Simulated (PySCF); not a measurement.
# BH3F− (SMILES [BH3-]F): levels of theory compared

Aim: a comparison of 6 runs (B3LYP/STO-6G, PBE0/STO-6G, wB97X-V/STO-6G, NEVPT2(2,2)/STO-6G, QCISD(T)/STO-6G, CCSD(T)/STO-6G) of BH3F−. Input form: a Python script.

The results are computed with PySCF 2.14.0.

2 further runs of the same task are left out: 2 set aside as unsound or not needed.

## (1) The system as given

The species is BH3F− (5 atoms), meant as a singlet with charge -1. As SMILES, `[BH3-]F`. The B1–H5 distance was set to 2.702 Å, away from the relaxed value. At this shape a bond of the SMILES string is far longer than usual.

Bond lengths: B1–F2 1.447 Å, B1–H3 1.227 Å, B1–H4 1.228 Å. Angles: F2–B1–H3 108.4°, F2–B1–H4 108.4°, H3–B1–H4 110.7°.

## (2) The energy at B3LYP/STO-6G (run 1)

File mol.xyz:

```xyz
5
BFH3
B     -0.705162    -1.226432     0.349812
F      0.186138    -1.973622     1.210672
H     -1.736752    -0.991502     0.971802
H     -0.943972    -1.907002    -0.643838
H      0.522090     1.075700    -0.353640
```

File run.py:

```python
from pyscf import gto, dft

mol = gto.M(
    atom='mol.xyz',
    verbose=3,
    max_memory=1860,
    charge=-1,
    basis='sto-6g',
)

myscf = dft.RKS(mol, xc='b3lyp')
myscf.conv_tol = 1e-10
myscf.grids.level = 5
myscf.kernel()
if not myscf.converged:
    myscf = myscf.newton().run(myscf.mo_coeff, myscf.mo_occ)

energy = myscf.e_tot
print(f'total energy: {energy:.8f} hartree')
```

Started as:

```sh
$ OMP_NUM_THREADS=1 python run.py
```

The log of the run:

```text
converged SCF energy = -125.670191485878
total energy: -125.67019149 hartree
```

It took 3.9 s on 1 thread of AMD EPYC 7R43 (Zen 3), shared host; peak memory 0.17 GiB.

## (3) A single-point energy at PBE0/STO-6G (run 2)

File calc.py:

```python
from pyscf import gto, dft

mol = gto.Mole()
mol.atom = '''
B     -1.332563    -2.317621     0.661049
F      0.351750    -3.729605     2.287839
H     -3.281986    -1.873667     1.836440
H     -1.783849    -3.603711    -1.216677
H      0.986607     2.032778    -0.668283
'''
mol.verbose = 3
mol.max_memory = 1860
mol.unit = 'bohr'
mol.charge = -1
mol.basis = 'sto-6g'
mol.build()

calc0 = dft.RKS(mol, xc='pbe0')
calc0.conv_tol = 1e-10
calc0.grids.level = 5
calc0.kernel()
if not calc0.converged:
    calc0 = calc0.newton().run(calc0.mo_coeff, calc0.mo_occ)

energy = calc0.e_tot
print('Final energy', energy)
```

Started as:

```sh
$ OMP_NUM_THREADS=1 python calc.py
```

The log of the run:

```text
converged SCF energy = -125.528507157958
Final energy -125.52850715795842
```

It took 3.6 s on 1 thread of AMD EPYC 7R43 (Zen 3), shared host; peak memory 0.17 GiB.

Runs 3 to 5 aren't shown in full; the table further down has their settings and results.

## (4) A single-point energy at CCSD(T)/STO-6G (run 6)

File run.py:

```python
from pyscf import gto, cc

system = gto.M(
    atom=[
    ('B', (-0.705162, -1.226432, 0.349812)),
    ('F', (0.186138, -1.973622, 1.210672)),
    ('H', (-1.736752, -0.991502, 0.971802)),
    ('H', (-0.943972, -1.907002, -0.643838)),
    ('H', (0.522090, 1.075700, -0.353640)),
],
    charge=-1,
    max_memory=1860,
    verbose=3,
    basis='sto-6g',
)

hf = system.RHF()
hf.conv_tol = 1e-10
hf.kernel()
if not hf.converged:
    hf = hf.newton().run(hf.mo_coeff, hf.mo_occ)

mycc = cc.CCSD(hf, frozen=2)
mycc.kernel()
e_t = mycc.ccsd_t()
e_final = mycc.e_tot + e_t
print('E = %.10f Eh' % e_final)
```

Started as:

```sh
$ OMP_NUM_THREADS=1 python run.py
```

The log of the run:

```text
converged SCF energy = -124.985917522069
E(CCSD) = -125.117282681671  E_corr = -0.1313651596017471
CCSD(T) correction = -0.00672788805686997
E = -125.1240105697 Eh
```

Wall time 0.95 s (1 thread of AMD EPYC 7R43 (Zen 3), shared host); peak memory 0.12 GiB.

## (5) Overview of the runs

```csv
run,level,nlc grid,integration grid,energy (Eh),HOMO energy (eV),LUMO energy (eV),HOMO–LUMO gap (eV),wall time
1,B3LYP/STO-6G,–,5,-125.670191,5.56,9.22,3.66,3.9 s
2,PBE0/STO-6G,–,5,-125.528507,5.50,9.50,4.00,3.6 s
3,wB97X-V/STO-6G,1,5,-125.608831,3.49,11.63,8.14,23 s
4,"NEVPT2(2,2)/STO-6G",–,–,-125.103230,3.44,12.74,9.30,1.4 s
5,QCISD(T)/STO-6G,–,–,-125.122936,3.44,12.74,9.30,0.97 s
6,CCSD(T)/STO-6G,–,–,-125.124011,3.44,12.74,9.30,0.95 s
```

## (6) Summary of results

| quantity | value |
| --- | --- |
| run 6: total energy | -125.12401 Eh |
| run 6: HOMO energy (Hartree–Fock orbitals) | 3.44 eV |
| run 6: LUMO energy (Hartree–Fock orbitals) | 12.74 eV |
| run 6: HOMO–LUMO gap (to an unbound level, set by the basis) | 9.30 eV |
| run 6: correlation energy (2 core orbitals frozen) | -138.1 mEh |
| run 6: (T) correction | -6.73 mEh |
| run 6: T1 diagnostic | 0.070 |

Over runs 1, 2, 3 the HOMO–LUMO gap runs from 3.66 eV (B3LYP/STO-6G) to 8.14 eV (wB97X-V/STO-6G). The empty levels of an anion lie above zero and hang on the basis. Totals of different functionals can't be ranked against each other. In runs 1, 2, 3, 4, 5, 6 the HOMO lies above zero, so the outermost electron may be held by the basis alone. In runs 5, 6 the T1 diagnostic is large, so a single reference may not serve. In runs 1, 2, 3, 4, 5, 6 the basis is minimal, so the values are rough. All runs together took 34 s, the longest 23 s.
